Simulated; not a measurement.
in.yaml

```yaml
crystal:
  periodic: [false, false, false]
  atoms:
    - {symbol: C, position_ang: [0.000000, 0.000000, 1.794300]}
    - {symbol: Al, position_ang: [0.000000, 0.000000, -0.098300]}
    - {symbol: O, position_ang: [0.000000, 0.000000, -1.696000]}
basis:
  gaussian: {orbitals: cc-pVDZ}
magnetization: {spin_polarized: false, initial_magnetization: 5}
hamiltonian: {pseudopotentials: {relativity: scalar}}
correlation: {method: sc_nevpt2, electrons: outside_noble_gas, active_space: {window: {electrons: 5, orbitals: 10}}}
accuracy: high
```

```sh
$ dft run in.yaml --threads 1 --pin off --events-out ev --progress --plain --max-ram 2393MiB
```

Output:

```
895 factors; integrals over basis functions are off by at most 3.3e-9 eV
mean field evaluation 1: about -9655.0416 eV, gradient 1.4e1 eV
mean field evaluation 2: about -9655.0527 eV, gradient 1.4e1 eV
mean field evaluation 4: about -9656.1856 eV, gradient 2.7e0 eV
mean field evaluation 8: about -9656.2698 eV, gradient 1.1e-1 eV
mean field evaluation 16: about -9656.2701 eV, gradient 1.7e-8 eV
mean field evaluation 32: about -9656.2409 eV, gradient 5.7e-1 eV
mean field evaluation 64: about -9656.2698 eV, gradient 1.2e-1 eV
mean field -9656.27011711 eV, -354.8613815487 hartree, gradient 1.7e-8 eV, S^2 8.750000; 10 other end points of the search recorded, 0 dependent functions left out
reference -9656.27011711 eV, -354.8613815487 hartree; 16, 11 occupied and 30, 35 virtual orbitals, 895 factors
state -9656.73723451 eV, -354.8785477968 hartree
state -9656.73723451 eV, -354.8785477968 hartree; corrected -9662.89507513 eV, -355.1048442654 hartree
Total energy: -9662.89507513 eV, -355.1048442654 hartree
Relativity: scalar
```

Natural occupations: 1.0000 0.9994 0.9943 0.9909 0.9908 0.0082 0.0081 0.0055 0.0013 0.0013.

Ran on 1 thread of Intel Xeon, shared host: 42 s wall, 0.14 GiB peak host memory.
